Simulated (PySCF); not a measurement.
**One shape, several levels: N2H4 (hydrazine)**

Wanted: a comparison of 4 runs (HF/STO-3G, HF/3-21G, B3LYP/6-31G*, SCS-MP2/cc-pVTZ) of N2H4 (hydrazine). 

The calculation is run with PySCF 2.14.0.

2 further runs of the same task are left out: 2 set aside as unsound or not needed. Runs told in other sessions of the task aren't counted.

### 1 The structure to begin with

N2H4 has 6 atoms, charge 0, and is taken as a singlet. As SMILES, `NN`. Geometry: relaxed at PBE0-D4/def2-TZVP. This is one conformer, not always the lowest.

Bond lengths: N1–N2 1.415 Å, N1–H3 1.014 Å, N1–H4 1.011 Å, N2–H5 1.014 Å, N2–H6 1.011 Å. Angles: N1–N2–H5 112.7°, N1–N2–H6 108.2°, N2–N1–H3 112.7°, N2–N1–H4 108.2°, H5–N2–H6 108.3°, H3–N1–H4 108.3°.

### 2 A single-point energy at HF/STO-3G (run 1)

input.py reads:

```python
from pyscf import gto

molecule = gto.M(
    atom=[
    ('N', (-0.135100, -0.701700, 0.195900)),
    ('N', (0.447300, 0.583800, 0.089900)),
    ('H', (-1.076200, -0.737600, -0.180500)),
    ('H', (0.438700, -1.352200, -0.322700)),
    ('H', (0.103900, 1.104700, -0.709700)),
    ('H', (0.221500, 1.102900, 0.927100)),
],
    max_memory=1860,
    basis='sto-3g',
    verbose=4,
)

mf = molecule.RHF()
mf.conv_tol = 1e-10
mf.kernel()
if not mf.converged:
    mf = mf.newton().run(mf.mo_coeff, mf.mo_occ)

e_tot = mf.e_tot
print('E = %.10f Eh' % e_tot)
```

Launch:

```bash
$ OMP_NUM_THREADS=1 python input.py
```

Log:

```text
PySCF version 2.14.0

[... 56 lines left out ...]
converged SCF energy = -109.743509956463
E = -109.7435099565 Eh
```

Run time: 0.81 s. Hardware: 1 thread of Arm Neoverse V1, shared host; peak memory 0.12 GiB.

### 3 A single-point energy at HF/3-21G (run 2)

mol.xyz reads:

```xyz
6

N     -0.135100    -0.701700     0.195900
N      0.447300     0.583800     0.089900
H     -1.076200    -0.737600    -0.180500
H      0.438700    -1.352200    -0.322700
H      0.103900     1.104700    -0.709700
H      0.221500     1.102900     0.927100
```

calc.py reads:

```python
from pyscf import gto, scf

mol = gto.Mole()
mol.atom = 'mol.xyz'
mol.charge = 0
mol.basis = '3-21g'
mol.max_memory = 1860
mol.verbose = 4
mol.build()

myscf = scf.RHF(mol)
myscf.conv_tol = 1e-10
myscf.kernel()
if not myscf.converged:
    myscf = myscf.newton().run(myscf.mo_coeff, myscf.mo_occ)

e_tot = myscf.e_tot
print(f'total energy: {e_tot:.8f} hartree')
```

Launch:

```bash
$ OMP_NUM_THREADS=1 python calc.py
```

Log:

```text
PySCF version 2.14.0

[... 58 lines left out ...]
converged SCF energy = -110.547893588773
total energy: -110.54789359 hartree
```

Run time: 0.64 s. Hardware: 1 thread of Arm Neoverse V1, shared host; peak memory 0.1 GiB.

Run 3 isn't shown in full; the table further down has it.

### 4 A single-point energy at SCS-MP2/cc-pVTZ (run 4)

run.py reads:

```python
from pyscf import gto, mp

system = gto.M(
    atom='''
N   -0.135100  -0.701700   0.195900
N    0.447300   0.583800   0.089900
H   -1.076200  -0.737600  -0.180500
H    0.438700  -1.352200  -0.322700
H    0.103900   1.104700  -0.709700
H    0.221500   1.102900   0.927100
''',
    charge=0,
    verbose=4,
    max_memory=1860,
    basis='cc-pvtz',
)

calc0 = system.RHF()
calc0.conv_tol = 1e-10
calc0.kernel()
if not calc0.converged:
    calc0 = calc0.newton().run(calc0.mo_coeff, calc0.mo_occ)

pt = mp.MP2(calc0, frozen=2).run()
e_tot = calc0.e_tot + 1.2 * pt.e_corr_os + pt.e_corr_ss / 3
print(f'total energy: {e_tot:.8f} hartree')
```

Launch:

```bash
$ OMP_NUM_THREADS=1 python run.py
```

Log:

```text
PySCF version 2.14.0

[... 60 lines left out ...]
converged SCF energy = -111.224554666419
[... 1 line left out ...]
******** <class 'pyscf.mp.mp2.RMP2'> ********
nocc = 7, nmo = 114
frozen orbitals 2
E(RMP2) = -111.663776392618  E_corr = -0.43922172619902
E(SCS-RMP2) = -111.662679929791  E_corr = -0.438125263371996
E_corr(same-spin) = -0.102624009307879
E_corr(oppo-spin) = -0.336597716891141
total energy: -111.66267993 hartree
```

It took 3.6 s on 1 thread of Arm Neoverse V1, shared host; peak memory 0.33 GiB.

### 5 The series

```tsv
run	level	integration grid	frozen core orbitals	energy (Eh)	dipole moment (D) of the reference	HOMO energy (eV)	LUMO energy (eV)	wall time
1	HF/STO-3G	–	–	-109.743510	2.08	-9.14	16.54	0.81 s
2	HF/3-21G	–	–	-110.547894	2.46	-10.63	7.27	0.64 s
3	B3LYP/6-31G* (spherical functions)	5	–	-111.853746	2.10	-6.43	2.20	3.9 s
4	SCS-MP2/cc-pVTZ	–	2	-111.662680	1.97	-10.99	3.85	3.6 s
```

### 6 What came out

| quantity | value |
| --- | --- |
| run 4: total energy | -111.66268 Eh |
| run 4: dipole moment (Hartree–Fock density) | 1.97 D |
| run 4: HOMO energy (Hartree–Fock orbitals) | -10.99 eV |
| run 4: LUMO energy (Hartree–Fock orbitals) | 3.85 eV |
| run 4: HOMO–LUMO gap (Hartree–Fock orbitals) | 14.84 eV |
| run 4: correlation energy (2 core orbitals frozen) | -438.1 mEh |

In words: Over runs 1, 2, 3 the dipole moment (its size) runs from 2.08 D (HF/STO-3G) to 2.46 D (HF/3-21G). Over runs 1, 2, 3 the HOMO–LUMO gap runs from 8.63 eV (B3LYP/6-31G*) to 25.68 eV (HF/STO-3G). The two ends differ in method and basis. In run 1 the basis is minimal, so the values are rough. All runs together took 9 s, the longest 3.9 s.
